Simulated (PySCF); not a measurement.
Compound: nitroaniline, C6H6N2O2.
Numbering: `[NH2:1][c:2]1[cH:3][cH:4][c:5]([N+:6](=[O:7])[O-:8])[cH:9][cH:10]1`

Cartesian coordinates in Å at the GFN2-xTB level; atoms count from 1:
```
atom  x, y, z in Å
N1    -2.775    0.003    0.036
C2    -1.418    0.005    0.001
C3    -0.709   -1.187   -0.215
C4     0.664   -1.194   -0.208
C5     1.361   -0.007    0.015
N6     2.785   -0.013    0.022
O7     3.360    1.036    0.255
O8     3.353   -1.066   -0.205
C9     0.671    1.186    0.230
C10   -0.702    1.191    0.221
H11   -3.273    0.874    0.064
H12   -3.279   -0.818   -0.248
H13   -1.256   -2.102   -0.385
H14    1.220   -2.104   -0.373
H15    1.233    2.093    0.395
H16   -1.243    2.111    0.384
```

NICS is the negative of the GIAO shielding at a point without a nucleus: at the ring centre (0) and 1 Å above and below it (1); zz is the component along the ring normal. Level: GIAO PBE0/pcSseg-1 (PySCF, non-relativistic, gas phase) on the GFN2-xTB geometry, one conformer.

Ring bond lengths (Å), with Mayer bond orders in brackets: C2–C3 1.404 (1.29), C3–C4 1.373 (1.51), C4–C5 1.395 (1.36), C5–C9 1.395 (1.36), C9–C10 1.373 (1.51), C10–C2 1.404 (1.29).

Task: What do the NICS probes read (ppm)?

Result: 
```tsv
ring	type	NICS(0)	NICS(1), two faces	NICS(1)zz, two faces	rms pucker (Å)	centre to ring atoms, mean (Å)
C2–C3–C4–C5–C9–C10	6-membered carbocycle; formal bonds all aromatic	-7.9	-9.4 / -9.5	-21.4 / -21.6	0.00	1.39
```

Task: What can be read from them?

Result: 
- C2–C3–C4–C5–C9–C10: mean NICS(1)zz -21.5 ppm, shielded. For a flat ring without four-coordinate atoms the NICS criterion counts such a value as aromatic.

Task: How equal are the bonds by HOMA? HOMA = 1 − mean of α(R − Ropt)² over the ring bonds, with Krygowski's 1993 parameters (CC: Ropt 1.388 Å, α 257.7 Å⁻²).

Result: 
- C2–C3–C4–C5–C9–C10: HOMA 0.96 = 1 − EN − GEO, with mean bond length 1.390 Å, EN = α(Ropt − mean)² = 0.001 and GEO = α × variance = 0.043. The geometric and the magnetic index point the same way.

Task: What field does 7.05 T along the ring normal induce along that normal at the second NICS(1) probe listed for ring C2–C3–C4–C5–C9–C10, 1 Å off the ring?

Result: NICSzz × B0 = -21.6 ppm × 7.05 T = -152 μT, against the applied field.

Task: List the ring angles and the Hirshfeld charges of the ring atoms.

Result: 
- C2–C3–C4–C5–C9–C10: C2 118.9° (+0.071 e), C3 120.6° (-0.070 e), C4 119.8° (-0.039 e), C5 120.4° (-0.002 e), C9 119.8° (-0.039 e), C10 120.6° (-0.070 e); sum 720.0° against 720° for a flat convex ring.

The PBE0/pcSseg-1 NMR shielding run behind this (16 atoms in its input) took 32 s on one thread (processor not recorded).
